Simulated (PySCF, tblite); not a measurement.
# C₅H₇N: deprotonation, NMR shifts, part 4 of 4

tblite 0.8.0 and PySCF 2.14.0. Atoms count from 0. The steps go on from the part before.

## 30. Deprotonation: wB97X-D3(BJ)/ma-def2-SVP

This step combines the energies above: geometries from PBE0-D3(BJ)/ma-def2-SVP, zero-point and thermal terms from GFN2-xTB.

Job settings and geometry (Å):

```
{"job": {"kind": "ac", "geom": {"xc": "PBE0", "basis": "ma-def2-SVP", "d3": "d3bj", "grid": 1}, "level": {"xc": "wB97X", "basis": "ma-def2-SVP", "d3": "d3bj", "solvents": ["diethylether"]}}, "charge": 0, "multiplicity": 1}
C      2.303522     0.597504    -0.455429
N      1.693337    -0.478125    -0.155437
C      0.338846    -0.425487     0.092358
C     -0.546057    -1.386309     0.429434
C     -1.708104    -0.426599     0.480964
C     -0.692842     0.690429     0.092582
H      1.801877     1.580706    -0.529152
H      3.382272     0.565549    -0.654087
H     -0.450880    -2.461048     0.600768
H     -2.505463    -0.602706    -0.260211
H     -2.178330    -0.298864     1.470255
H     -0.882511     1.171516    -0.881069
H     -0.553867     1.475343     0.854169
```

Output (the driver's rows laid out field by field):

```text
deprotonation site by site, wB97X-D3(BJ)/ma-def2-SVP // PBE0-D3(BJ)/ma-def2-SVP

row 1
  formula                 C5H6N
  charge                  -1
  multiplicity            1
  smiles                  [CH2-]/N=C1/C=CC1
  kept                    yes
  pieces                  1
  point_group             Cs
  atom                    4
  element                 C
  electronic              1642.78
  enthalpy                1608.8
  free_energy             1576.91
  solution                diethylether 1413.82
  vertical_detachment_ev  0.651
  share_gas               1.0
  share_solution          diethylether 0.9996

row 2
  formula                 C5H6N
  charge                  -1
  multiplicity            1
  smiles                  C=NC1=CC[CH-]1
  kept                    yes
  pieces                  1
  point_group             C1
  atom                    5
  element                 C
  electronic              1704.01
  enthalpy                1667.64
  free_energy             1636.08
  solution                diethylether 1462.69
  vertical_detachment_ev  0.861
  share_gas               4.304e-11
  share_solution          diethylether 2.743e-09

row 3
  formula                 C5H6N
  charge                  -1
  multiplicity            1
  smiles                  [CH-]=NC1=CCC1
  kept                    yes
  pieces                  1
  point_group             C1
  atom                    0
  element                 C
  electronic              1680.75
  enthalpy                1645.57
  free_energy             1612.72
  solution                diethylether 1433.15
  vertical_detachment_ev  1.283
  share_gas               5.325e-07
  share_solution          diethylether 0.0004105

row 4
  formula                 C5H6N
  charge                  -1
  multiplicity            1
  smiles                  C=NC1=[C-]CC1
  kept                    yes
  pieces                  1
  point_group             Cs
  atom                    3
  element                 C
  electronic              1693.43
  enthalpy                1660.3
  free_energy             1628.7
  solution                diethylether 1442.82
  share_gas               8.449e-10
  share_solution          diethylether 8.303e-06
```

Wall time 5.7 min (1 thread of AMD EPYC 7R43, shared host); peak memory 0.65 GiB.

Energy needed to remove a proton (kJ/mol, gas phase, 298 K for the thermal columns):

```
site            product  electronic  enthalpy  free energy
  C4  [CH2-]/N=C1/C=CC1      1642.8    1608.8       1576.9
  C5     C=NC1=CC[CH-]1      1704.0    1667.6       1636.1
  C0     [CH-]=NC1=CCC1      1680.8    1645.6       1612.7
  C3      C=NC1=[C-]CC1      1693.4    1660.3       1628.7
```

Free energies in a continuum (kJ/mol, same sign; the bare proton is left unsolvated, so these are no solution acidities or basicities): diethylether: C4 1413.8, C5 1462.7, C0 1433.2, C3 1442.8.

## 31. NMR shifts: GIAO PBE0/pcSseg-1

The job, as its differences from that of step 30:

```diff
@@ -1,2 +1,2 @@
-{"job": {"kind": "ac", "geom": {"xc": "PBE0", "basis": "ma-def2-SVP", "d3": "d3bj", "grid": 1}, "level": {"xc": "wB97X", "basis": "ma-def2-SVP", "d3": "d3bj", "solvents": ["diethylether"]}}, "charge": 0, "multiplicity": 1}
+{"job": {"kind": "nmr", "xc": "PBE0", "basis": "pcSseg-1", "pop": false}, "charge": 0, "multiplicity": 1}
 C      2.303522     0.597504    -0.455429
```

Method: GIAO PBE0/pcSseg-1 NMR shielding, non-relativistic, gas phase.

What it wrote:

```text
coarse grid: 10832 points
cycle   1  E = -249.0149148375  dE =  8.362e-01  |g| = 3.515e-01  |ddm| = 3.287e+00
cycle   2  E = -248.9820078876  dE =  3.291e-02  |g| = 5.099e-01  |ddm| = 8.598e-01
cycle   3  E = -249.0468219173  dE = -6.481e-02  |g| = 1.006e-01  |ddm| = 5.267e-01
cycle   4  E = -249.0491582869  dE = -2.336e-03  |g| = 3.343e-02  |ddm| = 9.742e-02
cycle   5  E = -249.0494160842  dE = -2.578e-04  |g| = 6.978e-03  |ddm| = 3.009e-02
cycle   6  E = -249.0494259851  dE = -9.901e-06  |g| = 2.790e-03  |ddm| = 8.194e-03
final grid: 104640 points
cycle   7  E = -249.0853638191  dE = -2.253e-05  |g| = 7.911e-03  |ddm| = 2.593e-02
cycle   8  E = -249.0853515762  dE =  1.224e-05  |g| = 1.063e-02  |ddm| = 1.691e-02
cycle   9  E = -249.0853800118  dE = -2.844e-05  |g| = 1.427e-03  |ddm| = 9.747e-03
cycle  10  E = -249.0853804680  dE = -4.562e-07  |g| = 3.405e-04  |ddm| = 1.127e-03
cycle  11  E = -249.0853804902  dE = -2.229e-08  |g| = 1.056e-04  |ddm| = 3.335e-04
cycle  12  E = -249.0853804927  dE = -2.454e-09  |g| = 2.459e-05  |ddm| = 1.105e-04
cycle  13  E = -249.0853804928  dE = -9.180e-11  |g| = 1.100e-05  |ddm| = 2.589e-05
converged SCF energy = -249.0853804928

GIAO shielding tensors (ppm)
atom      isotropic    diamagn.    paramagn.     s11        s22        s33       span
  0 C       31.506     255.569    -224.063    -62.481     27.264    129.734    192.215
  1 N     -132.395     327.251    -459.647   -488.401   -164.985    256.200    744.602
  2 C       27.474     254.775    -227.300    -76.062     50.623    107.862    183.925
  3 C       42.875     252.496    -209.621    -45.802     40.011    134.416    180.218
  4 C      158.290     251.649     -93.359    140.791    162.174    171.906     31.115
  5 C      156.488     250.981     -94.494    151.593    155.788    162.082     10.489
  6 H       23.999      31.571      -7.571     21.698     23.277     27.023      5.326
  7 H       24.118      28.115      -3.997     22.913     24.096     25.346      2.432
  8 H       24.819      31.391      -6.572     23.956     24.154     26.346      2.390
  9 H       28.850      29.075      -0.225     25.558     26.620     34.373      8.815
 10 H       28.853      28.962      -0.109     25.558     26.623     34.378      8.820
 11 H       28.698      30.582      -1.884     25.132     27.145     33.817      8.685
 12 H       28.691      30.432      -1.741     25.124     27.147     33.802      8.678
```

Wall time 16 s (1 thread of AMD EPYC 7R43, shared host); peak memory 0.67 GiB.

No reference compound was run at this level, so shieldings alone are listed. Atoms listed in one row are averaged.

```
   atoms                      environment  σ (ppm)
      C2  fully substituted alkene carbon     27.5
      C0                       C=N carbon     31.5
      C3                        alkene CH     42.9
      C5                  allylic sp3 CH2    156.5
      C4                  allylic sp3 CH2    158.3
      H6         hydrogen on a C=N carbon    24.00
      H7         hydrogen on a C=N carbon    24.12
      H8         hydrogen on an alkene CH    24.82
H11, H12   hydrogen on an allylic sp3 CH2    28.69
 H9, H10   hydrogen on an allylic sp3 CH2    28.85
      N1                   imine nitrogen   -132.4
```

Ring of atoms C2, C3, C4, C5: NICS(0) -1.7, NICS(1) -2.4, NICS(1)zz -1.2 ppm (means of both faces).

## 32. NMR shifts (C5H6N−, [CH2-]/N=C1/C=CC1, multiplicity 1): GIAO PBE0/pcSseg-1

Job settings and geometry (Å):

```
{"job": {"kind": "nmr", "xc": "PBE0", "basis": "pcSseg-1", "pop": false}, "charge": -1, "multiplicity": 1}
C      2.399892     0.627142    -0.582924
N      1.676965    -0.405532    -0.205039
C      0.406299    -0.372733     0.130195
C     -0.546155    -1.351551     0.560356
C     -1.590452    -0.454873     0.680048
C     -0.693638     0.703537     0.232598
H      1.991880     1.652966    -0.656294
H      3.455684     0.475982    -0.838449
H     -0.463586    -2.433453     0.731231
H     -2.639495    -0.523002     0.971896
H     -0.972483     1.186827    -0.723879
H     -0.514190     1.493433     0.987588
```

With the program's defaults for keys left out, this is: GIAO PBE0/pcSseg-1 NMR shielding, non-relativistic, gas phase.

What it wrote:

```text
coarse grid: 10216 points
cycle   1  E = -248.3455900056  dE =  8.828e-01  |g| = 5.008e-01  |ddm| = 3.286e+00
cycle   2  E = -248.3185769769  dE =  2.701e-02  |g| = 6.342e-01  |ddm| = 1.888e+00
cycle   3  E = -248.4261907337  dE = -1.076e-01  |g| = 1.012e-01  |ddm| = 1.084e+00
cycle   4  E = -248.4280585145  dE = -1.868e-03  |g| = 4.793e-02  |ddm| = 1.141e-01
cycle   5  E = -248.4286050939  dE = -5.466e-04  |g| = 7.083e-03  |ddm| = 5.359e-02
cycle   6  E = -248.4286131956  dE = -8.102e-06  |g| = 4.218e-03  |ddm| = 1.009e-02
cycle   7  E = -248.4286176191  dE = -4.424e-06  |g| = 9.891e-04  |ddm| = 5.055e-03
final grid: 99264 points
cycle   8  E = -248.4641787479  dE = -1.957e-05  |g| = 7.104e-03  |ddm| = 2.589e-02
cycle   9  E = -248.4641635982  dE =  1.515e-05  |g| = 1.024e-02  |ddm| = 1.991e-02
cycle  10  E = -248.4641903549  dE = -2.676e-05  |g| = 2.779e-03  |ddm| = 1.307e-02
cycle  11  E = -248.4641926434  dE = -2.289e-06  |g| = 3.137e-04  |ddm| = 3.446e-03
cycle  12  E = -248.4641926611  dE = -1.773e-08  |g| = 2.092e-04  |ddm| = 5.500e-04
cycle  13  E = -248.4641926715  dE = -1.033e-08  |g| = 2.636e-05  |ddm| = 2.024e-04
cycle  14  E = -248.4641926716  dE = -1.189e-10  |g| = 1.354e-05  |ddm| = 3.429e-05
converged SCF energy = -248.4641926716

GIAO shielding tensors (ppm)
atom      isotropic    diamagn.    paramagn.     s11        s22        s33       span
  0 C      111.568     253.766    -142.198     47.878    127.376    159.449    111.571
  1 N      -98.938     327.339    -426.277   -403.821   -158.036    265.043    668.863
  2 C       71.087     250.990    -179.902      4.995     95.743    112.524    107.530
  3 C       40.823     249.987    -209.164    -34.399     31.373    125.493    159.892
  4 C       95.585     255.164    -159.579      1.195    124.744    160.816    159.621
  5 C      148.248     249.874    -101.625    140.856    148.338    155.551     14.696
  6 H       26.343      32.645      -6.302     23.757     24.632     30.641      6.885
  7 H       27.480      30.753      -3.273     24.771     26.721     30.948      6.177
  8 H       25.274      31.681      -6.407     23.674     25.450     26.698      3.024
  9 H       26.768      32.558      -5.790     24.952     26.786     28.567      3.615
 10 H       28.735      30.656      -1.921     26.334     27.426     32.444      6.110
 11 H       28.733      30.361      -1.628     26.329     27.426     32.444      6.115
```

Wall time 14 s (1 thread of AMD EPYC 7R43, shared host); peak memory 0.64 GiB.

No reference compound was run at this level, so shieldings alone are listed. Atoms listed in one row are averaged.

```
   atoms                     environment  σ (ppm)
      C3                       alkene CH     40.8
      C2                      C=N carbon     71.1
      C4                       alkene CH     95.6
      C0                carbanion centre    111.6
      C5                 allylic sp3 CH2    148.2
      H8        hydrogen on an alkene CH    25.27
      H9        hydrogen on an alkene CH    26.77
  H6, H7  hydrogen on a carbanion centre    26.91
H10, H11  hydrogen on an allylic sp3 CH2    28.73
      N1                  imine nitrogen    -98.9
```

Ring of atoms C2, C3, C4, C5: NICS(0) -0.5, NICS(1) -1.0, NICS(1)zz 1.8 ppm (means of both faces).

## 33. NMR shifts (C₅H₆N−, [CH-]=NC1=CCC1, multiplicity 1): GIAO PBE0/pcSseg-1

Job settings and geometry (Å):

```
{"job": {"kind": "nmr", "xc": "PBE0", "basis": "pcSseg-1", "pop": false}, "charge": -1, "multiplicity": 1}
C      2.659342     0.147337     0.315039
N      1.588641     0.029799    -0.410800
C      0.326992    -0.215839    -0.018249
C     -0.437259    -1.291324     0.350839
C     -1.723725    -0.500511     0.402024
C     -0.859932     0.730196    -0.004525
H      3.520060     0.300667    -0.405429
H     -0.203928    -2.345262     0.524742
H     -2.508413    -0.757040    -0.341183
H     -2.221978    -0.406966     1.387431
H     -1.114978     1.187315    -0.977459
H     -0.791129     1.530903     0.754445
```

Level: GIAO PBE0/pcSseg-1 NMR shielding, non-relativistic, gas phase.

What it wrote:

```text
coarse grid: 10216 points
cycle   1  E = -248.3270955842  dE =  8.119e-01  |g| = 4.664e-01  |ddm| = 3.333e+00
cycle   2  E = -248.3187590774  dE =  8.337e-03  |g| = 5.425e-01  |ddm| = 2.162e+00
cycle   3  E = -248.3976013061  dE = -7.884e-02  |g| = 9.217e-02  |ddm| = 1.076e+00
cycle   4  E = -248.3986791397  dE = -1.078e-03  |g| = 5.951e-02  |ddm| = 1.233e-01
cycle   5  E = -248.3994667141  dE = -7.876e-04  |g| = 6.640e-03  |ddm| = 5.754e-02
cycle   6  E = -248.3994738203  dE = -7.106e-06  |g| = 4.548e-03  |ddm| = 1.440e-02
cycle   7  E = -248.3994793989  dE = -5.579e-06  |g| = 4.758e-04  |ddm| = 6.131e-03
final grid: 99264 points
cycle   8  E = -248.4358135204  dE = -2.299e-05  |g| = 6.697e-03  |ddm| = 2.744e-02
cycle   9  E = -248.4358073474  dE =  6.173e-06  |g| = 8.455e-03  |ddm| = 1.960e-02
cycle  10  E = -248.4358250922  dE = -1.774e-05  |g| = 1.523e-03  |ddm| = 9.946e-03
cycle  11  E = -248.4358256435  dE = -5.513e-07  |g| = 2.722e-04  |ddm| = 1.674e-03
cycle  12  E = -248.4358256541  dE = -1.064e-08  |g| = 1.428e-04  |ddm| = 3.794e-04
cycle  13  E = -248.4358256597  dE = -5.604e-09  |g| = 3.558e-05  |ddm| = 2.620e-04
cycle  14  E = -248.4358256600  dE = -2.939e-10  |g| = 1.019e-05  |ddm| = 3.988e-05
converged SCF energy = -248.4358256600

GIAO shielding tensors (ppm)
atom      isotropic    diamagn.    paramagn.     s11        s22        s33       span
  0 C     -168.540     253.241    -421.781   -591.842    -25.849    112.072    703.914
  1 N     -202.540     331.662    -534.202   -598.178    -94.581     85.139    683.317
  2 C       19.666     246.854    -227.188    -90.810     30.711    119.099    209.909
  3 C      111.115     252.759    -141.644     67.032    125.784    140.530     73.498
  4 C      158.398     250.385     -91.987    139.268    162.467    173.459     34.191
  5 C      148.186     248.709    -100.523    135.916    144.528    164.116     28.200
  6 H       17.072      31.357     -14.285     -0.112     25.438     25.889     26.001
  7 H       27.692      32.736      -5.043     25.186     26.422     31.470      6.284
  8 H       29.139      29.418      -0.280     25.615     26.900     34.902      9.287
  9 H       29.353      29.357      -0.004     25.608     27.600     34.852      9.244
 10 H       28.532      30.046      -1.514     25.040     27.400     33.158      8.118
 11 H       29.230      29.931      -0.702     26.196     27.602     33.890      7.694
```

Wall time 13 s (1 thread of AMD EPYC 7R43, shared host); peak memory 0.64 GiB.

No reference compound was run at this level, so shieldings alone are listed. Atoms listed in one row are averaged.

```
   atoms                      environment  σ (ppm)
      C0                 carbanion centre   -168.5
      C2  fully substituted alkene carbon     19.7
      C3                        alkene CH    111.1
      C5                  allylic sp3 CH2    148.2
      C4                  allylic sp3 CH2    158.4
      H6   hydrogen on a carbanion centre    17.07
      H7         hydrogen on an alkene CH    27.69
H10, H11   hydrogen on an allylic sp3 CH2    28.88
  H8, H9   hydrogen on an allylic sp3 CH2    29.25
      N1                   imine nitrogen   -202.5
```

Ring of atoms C2, C3, C4, C5: NICS(0) -3.5, NICS(1) -1.8, NICS(1)zz -1.6 ppm (means of both faces).

## 34. Spectra of the species

Job settings and geometry (Å):

```
{"job": {"kind": "ac", "geom": {"xc": "PBE0", "basis": "ma-def2-SVP", "d3": "d3bj", "grid": 1}, "level": {"xc": "wB97X", "basis": "ma-def2-SVP", "d3": "d3bj", "solvents": ["diethylether"]}, "spectra": true}, "charge": 0, "multiplicity": 1}
C      2.303522     0.597504    -0.455429
N      1.693337    -0.478125    -0.155437
C      0.338846    -0.425487     0.092358
C     -0.546057    -1.386309     0.429434
C     -1.708104    -0.426599     0.480964
C     -0.692842     0.690429     0.092582
H      1.801877     1.580706    -0.529152
H      3.382272     0.565549    -0.654087
H     -0.450880    -2.461048     0.600768
H     -2.505463    -0.602706    -0.260211
H     -2.178330    -0.298864     1.470255
H     -0.882511     1.171516    -0.881069
H     -0.553867     1.475343     0.854169
```

What it wrote:

```text
nmr C=NC1=CCC1 +0: GIAO PBE0/pcSseg-1 NMR shielding, non-relativistic, gas phase
nmr [CH2-]/N=C1/C=CC1 -1: GIAO PBE0/pcSseg-1 NMR shielding, non-relativistic, gas phase
nmr [CH-]=NC1=CCC1 -1: GIAO PBE0/pcSseg-1 NMR shielding, non-relativistic, gas phase
```

It took 44 s on 1 thread of AMD EPYC 7R43, shared host; peak memory 0.64 GiB.

This step only lists the spectra that were run on the species above.

## 35. Results

What follows sums up all 4 parts.

```
                                          quantity                                                                                  value
         strongest single infrared mode (GFN2-xTB)                                                                   2894 cm⁻¹, 86 km/mol
                      zero-point energy (GFN2-xTB)                                                                          65.9 kcal/mol
                                       point group                                                                                     Cs
              rotational constants (main isotopes)                                                                  10.32, 2.67, 2.18 GHz
ΔH of deprotonation, C4 (wB97X-D3(BJ)/ma-def2-SVP)                                                                          1608.8 kJ/mol
ΔH of deprotonation, C5 (wB97X-D3(BJ)/ma-def2-SVP)                                                                          1667.6 kJ/mol
ΔH of deprotonation, C0 (wB97X-D3(BJ)/ma-def2-SVP)                                                                          1645.6 kJ/mol
ΔH of deprotonation, C3 (wB97X-D3(BJ)/ma-def2-SVP)                                                                          1660.3 kJ/mol
                shieldings of C, H (PBE0/pcSseg-1)  C2 27.5, C0 31.5, C3 42.9, C5 156.5, C4 158.3, H6 24.0, H7 24.1, H8 24.8 ppm and more
```

In words: All 33 modes are real, so the xTB geometry is a minimum. The strongest single mode, at 2894 cm⁻¹, moves mainly H6. Unscaled tight-binding wavenumbers are off by several per cent, some by more. Its intensities can rank the bands wrongly. The optimisation took 3 steps and gained 0.048 eV; among the close pairs (by a distance rule), C3–H8 changed most, from 1.074 to 1.092 Å (PBE0/ma-def2-SVP). No frequency check was run at this level, so the end point may be a saddle. At wB97X-D3(BJ)/ma-def2-SVP the ΔH of deprotonation runs from 1608.8 kJ/mol (C4) to 1667.6 kJ/mol (C5). At PBE0/pcSseg-1: The largest span, 745 ppm, is at N1, where the paramagnetic term is -460 ppm.
